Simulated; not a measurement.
Zinc-blende AlAs, treated with r²SCAN (PAW).

Settings: plane-wave cutoff 500 eV, 6×8×1 k mesh (along the axes of the cell as run), gaussian smearing 0.02 eV, scalar-relativistic PAW data made under PBE.

Task: Estimate the surface energy of the (110) face and ionisation potential of the slab that the calculation returns.

Result: 
surface energy of the (110) face: 0.86 J/m²
ionisation potential of the slab: 5.62 eV

The slab of 16 atoms is relaxed and unreconstructed.

Computed values are for the static lattice.

The program is a code for electronic structure.
